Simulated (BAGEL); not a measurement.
# C2H3FO (acetyl fluoride) at RI-MP2/aug-cc-pVDZ (density fitting with cc-pvqz-jkfit)

What is the energy change on altering one bond length of C2H3FO (acetyl fluoride) at RI-MP2/aug-cc-pVDZ (density fitting with cc-pvqz-jkfit)? 

The calculation is run with BAGEL 1.2.2.

### Step 1. The system as given

The species is C2H3FO (7 atoms), meant as a singlet with charge 0. As SMILES, `CC(=O)F`. The coordinates come from a PBE0-D4/def2-TZVP relaxation.

Bond lengths: C1–C2 1.488 Å, C2–O3 1.179 Å, C2–F4 1.351 Å, C1–H5 1.087 Å, C1–H6 1.092 Å, C1–H7 1.092 Å. Angles: C1–C2–O3 129.2°, C1–C2–F4 110.5°, O3–C2–F4 120.2°, C2–C1–H5 109.9°, C2–C1–H6 109.4°, C2–C1–H7 109.4°, H5–C1–H6 110.4°, H5–C1–H7 110.4°, H6–C1–H7 107.3°.

### Step 2. The energy at RI-MP2/aug-cc-pVDZ (density fitting with cc-pvqz-jkfit)

job.json reads:

```json
{ "bagel": [

{
  "title": "molecule",
  "basis": "aug-cc-pvdz.json",
  "df_basis": "cc-pvqz-jkfit",
  "angstrom": true,
  "geometry": [
    { "atom": "C", "xyz": [       0.485310,       0.015050,       0.443640 ] },
    { "atom": "C", "xyz": [      -0.694890,      -0.034350,      -0.460580 ] },
    { "atom": "O", "xyz": [      -1.835410,      -0.165690,      -0.191770 ] },
    { "atom": "F", "xyz": [      -0.310690,       0.097630,      -1.749400 ] },
    { "atom": "H", "xyz": [       0.165320,      -0.091900,       1.476660 ] },
    { "atom": "H", "xyz": [       1.180650,      -0.783140,       0.176830 ] },
    { "atom": "H", "xyz": [       1.009710,       0.962410,       0.304610 ] }
  ]
},

{ "title": "hf" },

{ "title": "mp2", "ncore": 4 }

]}
```

The basis set aug-cc-pVDZ is read from a file made from the Basis Set Exchange's data (not shown).

Launch:

```console
$ BAGEL_NUM_THREADS=1 BAGEL job.json > job.out
```

Standard output:

```text
* using 1 threads per process

  ===============================================================
  ===============================================================

  *** Geometry ***

  { "atom" : "C", "xyz" : [      0.917103,      0.028440,      0.838358 ] },
  { "atom" : "C", "xyz" : [     -1.313152,     -0.064912,     -0.870370 ] },
  { "atom" : "O", "xyz" : [     -3.468422,     -0.313109,     -0.362393 ] },
  { "atom" : "F", "xyz" : [     -0.587119,      0.184494,     -3.305887 ] },
  { "atom" : "H", "xyz" : [      0.312410,     -0.173666,      2.790483 ] },
  { "atom" : "H", "xyz" : [      2.231105,     -1.479920,      0.334160 ] },
  { "atom" : "H", "xyz" : [      1.908075,      1.818691,      0.575629 ] },

  Number of auxiliary basis functions:      577

  Since a DF basis is specified, we compute 2- and 3-index integrals:
    o Being stored without compression. Storage requirement is 0.065 GB

  Number of basis functions:      119
  Number of electrons      :       32

    * METHOD: MOLECULE                             0.27

  *** RHF ***

  === Nuclear Repulsion ===
   119.2333009203

      * DIIS with orbital gradients will be used.

  === RHF iteration (aug-cc-pvdz.json) ===
      0       -251.56346799          0.01526763           0.07
      1       -251.75534629          0.01009249           0.07
      2       -251.82984031          0.00200849           0.07
      3       -251.83259067          0.00089146           0.07
      4       -251.83321403          0.00020940           0.07
      5       -251.83327402          0.00011509           0.07
      6       -251.83329446          0.00005304           0.07
      7       -251.83330104          0.00000922           0.08
      8       -251.83330117          0.00000305           0.07
      9       -251.83330118          0.00000096           0.06
     10       -251.83330118          0.00000035           0.06
     11       -251.83330118          0.00000013           0.06
     12       -251.83330118          0.00000004           0.06
     13       -251.83330118          0.00000002           0.07
     14       -251.83330118          0.00000001           0.06
    * SCF iteration converged.

    * Permanent dipole moment:
           (   -1.153407,    -0.069608,    -0.591839) a.u.

    * METHOD: HF                                   1.17

  *** RHF ***

  === Nuclear Repulsion ===
   119.2333009203

      * DIIS with orbital gradients will be used.

  === RHF iteration (aug-cc-pvdz.json) ===
      0       -251.83330118          0.00000000           0.06
    * SCF iteration converged.

    * Permanent dipole moment:
           (   -1.153406,    -0.069608,    -0.591839) a.u.

  === DF-MP2 calculation ===

    * freezing 4 orbitals
    * 3-index integral transformation done
    * assembly done

      MP2 correlation energy:   -0.6739463618      0.06

      MP2 total energy:       -252.5072475464

    * METHOD: MP2                                  0.21

  ===============================================================
```

It took 2 s on 1 thread of Intel Xeon 6975P-C (Granite Rapids), shared host; peak memory 0.17 GiB.

### Step 3. The distorted shape at the same level

mp2.json reads:

```json
{ "bagel" : [

{
  "title" : "molecule",
  "basis" : "aug-cc-pvdz.json",
  "df_basis" : "cc-pvqz-jkfit",
  "angstrom" : true,
  "geometry" : [
    { "atom" : "C", "xyz" : [    0.276708,    0.254507,    0.523683 ] },
    { "atom" : "C", "xyz" : [   -0.903492,    0.205107,   -0.380537 ] },
    { "atom" : "O", "xyz" : [   -2.044012,    0.073767,   -0.111727 ] },
    { "atom" : "F", "xyz" : [   -0.519292,    0.337087,   -1.669357 ] },
    { "atom" : "H", "xyz" : [   -0.043282,    0.147557,    1.556703 ] },
    { "atom" : "H", "xyz" : [    1.180650,   -0.783140,    0.176830 ] },
    { "atom" : "H", "xyz" : [    0.801108,    1.201867,    0.384653 ] }
  ]
},
{
  "title" : "hf"
},
{
  "title" : "mp2",
  "ncore" : 4
}

]}
```

The basis set aug-cc-pVDZ is read from a file made from the Basis Set Exchange's data (not shown).

Launch:

```console
$ BAGEL_NUM_THREADS=1 BAGEL mp2.json > mp2.out
```

Standard output:

```text
* using 1 threads per process

  ===============================================================
  ===============================================================

  *** Geometry ***

  { "atom" : "C", "xyz" : [      0.522902,      0.480949,      0.989617 ] },
  { "atom" : "C", "xyz" : [     -1.707352,      0.387596,     -0.719111 ] },
  { "atom" : "O", "xyz" : [     -3.862623,      0.139399,     -0.211133 ] },
  { "atom" : "F", "xyz" : [     -0.981320,      0.637002,     -3.154628 ] },
  { "atom" : "H", "xyz" : [     -0.081791,      0.278842,      2.941742 ] },
  { "atom" : "H", "xyz" : [      2.231105,     -1.479920,      0.334160 ] },
  { "atom" : "H", "xyz" : [      1.513875,      2.271199,      0.726889 ] },

  Number of auxiliary basis functions:      577

  Since a DF basis is specified, we compute 2- and 3-index integrals:
    o Being stored without compression. Storage requirement is 0.065 GB

  Number of basis functions:      119
  Number of electrons      :       32

    * METHOD: MOLECULE                             0.28

  *** RHF ***

  === Nuclear Repulsion ===
   118.1137407725

      * DIIS with orbital gradients will be used.

  === RHF iteration (aug-cc-pvdz.json) ===
      0       -251.51078390          0.01515011           0.07
      1       -251.70867444          0.01024208           0.07
      2       -251.78767645          0.00204953           0.07
      3       -251.79070355          0.00098450           0.07
      4       -251.79145821          0.00021472           0.07
      5       -251.79152635          0.00011899           0.07
      6       -251.79154680          0.00005631           0.08
      7       -251.79155385          0.00001063           0.08
      8       -251.79155404          0.00000363           0.06
      9       -251.79155406          0.00000118           0.06
     10       -251.79155406          0.00000046           0.07
     11       -251.79155406          0.00000019           0.07
     12       -251.79155406          0.00000005           0.06
     13       -251.79155406          0.00000003           0.06
     14       -251.79155406          0.00000001           0.06
     15       -251.79155406          0.00000000           0.07
    * SCF iteration converged.

    * Permanent dipole moment:
           (   -1.108493,    -0.114175,    -0.602420) a.u.

    * METHOD: HF                                   1.25

  *** RHF ***

  === Nuclear Repulsion ===
   118.1137407725

      * DIIS with orbital gradients will be used.

  === RHF iteration (aug-cc-pvdz.json) ===
      0       -251.79155406          0.00000000           0.06
    * SCF iteration converged.

    * Permanent dipole moment:
           (   -1.108493,    -0.114175,    -0.602420) a.u.

  === DF-MP2 calculation ===

    * freezing 4 orbitals
    * 3-index integral transformation done
    * assembly done

      MP2 correlation energy:   -0.6787842481      0.07

      MP2 total energy:       -252.4703383088

    * METHOD: MP2                                  0.21

  ===============================================================
```

It took 2.1 s on 1 thread of Intel Xeon 6975P-C (Granite Rapids), shared host; peak memory 0.16 GiB.

### Step 4. What came out

Level: RI-MP2/aug-cc-pVDZ (density fitting with cc-pvqz-jkfit), 4 core orbitals frozen.

```
                                                         quantity          value
                                        first shape: total energy  -252.50725 Eh
         first shape: correlation energy (4 core orbitals frozen)     -673.9 mEh
                                    distorted shape: total energy  -252.47034 Eh
     distorted shape: correlation energy (4 core orbitals frozen)     -678.8 mEh
energy change with the C1–H6 bond stretched from 1.092 to 1.419 Å       1.004 eV
```

What this shows: With the C1–H6 bond stretched from 1.092 to 1.419 Å the energy rises by 1.00 eV (97 kJ/mol). The first shape isn't relaxed at this level, so the change isn't measured from a minimum.
